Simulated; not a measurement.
in.yaml

```yaml
crystal:
  periodic: [false, false, false]
  atoms:
    - {symbol: O, position_ang: [0.064665, -0.231980, 1.003182]}
    - {symbol: B, position_ang: [-0.100512, -0.150217, -0.296011]}
    - {symbol: Si, position_ang: [-0.023633, -0.147059, -2.206053]}
    - {symbol: H, position_ang: [0.059480, 0.529256, 1.498882]}
basis:
  gaussian: {orbitals: "6-31++G**"}
magnetization: {spin_polarized: false}
correlation: {method: mp2, electrons: all}
accuracy: high
scf: {lower_state_search: full}
output: {forces: true}
```

```sh
$ dft run in.yaml --threads 1 --pin off --events-out ev --progress --plain --max-ram 2393MiB
```

Output:

```
1199 factors; integrals over basis functions are off by at most 3.8e-9 eV
mean field evaluation 1: about -10581.9193 eV, gradient 3.3e1 eV
mean field evaluation 2: about -10581.9262 eV, gradient 3.3e1 eV
mean field evaluation 4: about -10584.2429 eV, gradient 2.8e0 eV
mean field evaluation 8: about -10584.2923 eV, gradient 2.2e-3 eV
mean field evaluation 16: about -10584.0912 eV, gradient 2.3e0 eV
mean field evaluation 32: about -10584.2925 eV, gradient 2.7e-1 eV
mean field -10584.29227679 eV, -388.9655668810 hartree, gradient 9.3e-8 eV, S^2 0.000000; 6 other end points of the search recorded, 0 dependent functions left out; unrestricted orbitals would lower it
reference -10584.29227679 eV, -388.9655668810 hartree; 14, 14 occupied and 53, 53 virtual orbitals, 1199 factors
second order -9.27173532 eV of doubles, -0.00000000 eV of singles
the calculation of the forces begins
Total energy: -10593.56401211 eV, -389.3062968696 hartree
Atom 0 at     0.064665    -0.231980     1.003182 Å, force    -0.027864    -3.229876    -1.330898 eV/Å
Atom 1 at    -0.100512    -0.150217    -0.296011 Å, force     0.177975     0.039899    -0.750053 eV/Å
Atom 2 at    -0.023633    -0.147059    -2.206053 Å, force    -0.111013     0.018136     0.089496 eV/Å
Atom 3 at     0.059480     0.529256     1.498882 Å, force    -0.039097     3.171840     1.991455 eV/Å
Dipole moment:    -0.027993     0.276991     0.525524 e Å
```

Forces (eV/Å):
```
O   -0.028 -3.230 -1.331
B    0.178  0.040 -0.750
Si  -0.111  0.018  0.089
H   -0.039  3.172  1.991
```

Ran on 1 thread of Arm Neoverse V2, shared host: 3 s wall, 0.13 GiB peak host memory.
